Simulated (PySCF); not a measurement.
Gas-phase reaction: 2 CH3OCH3 → C4H8 (1-butene) + 2 H2O

Energies from PySCF (xtb for GFN2), thermal terms from the rigid-rotor harmonic-oscillator model, ideal gas at 1 bar. The comparison is the NASA 1993 polynomial table, which mixes measured and estimated data. S°(298 K) at PBE0/def2-TZVP differs from the NASA 1993 table for C4H8 (1-butene) (-15 J/mol/K); whether the harmonic model or the table's entry is off was not settled. † marks an energy on the PBE0/def2-TZVP geometry and frequencies; other levels use their own. 6-31G* has spherical d functions here. All species are closed-shell singlets. B3LYP is the form with VWN-RPA correlation. The harmonic model lacks anharmonicity and excited electronic states, which grow with temperature; levels with a mode under 35 cm⁻¹ are left out. Internal rotation in CH3OCH3, C4H8 (1-butene) is treated as a harmonic vibration of one conformer, which makes the entropy rough.

| level | ΔH°(298 K), kJ | minus table | ΔG°(1200 K), kJ |
|---|---|---|---|
| table | -116.0 | - | -306.5 |
| B3LYP/6-31G* | 19.8 | 135.8 | -163.1 |
| B3LYP/def2-TZVP† | -74.8 | 41.2 | -254.8 |
| GFN2-xTB | 69.6 | 185.6 | -110.2 |
| HF/6-31G* | -6.5 | 109.5 | -189.0 |
| HF/def2-TZVP† | -69.8 | 46.2 | -249.7 |
| M06-2X/def2-TZVP† | -67.2 | 48.8 | -247.2 |
| PBE0/def2-SVP† | -33.1 | 82.9 | -213.0 |
| LDA/def2-TZVP† | -46.2 | 69.8 | -226.2 |
| ωB97M-V/def2-TZVP† | -80.3 | 35.7 | -260.2 |
| ωB97X-V/def2-TZVP† | -61.2 | 54.8 | -241.2 |
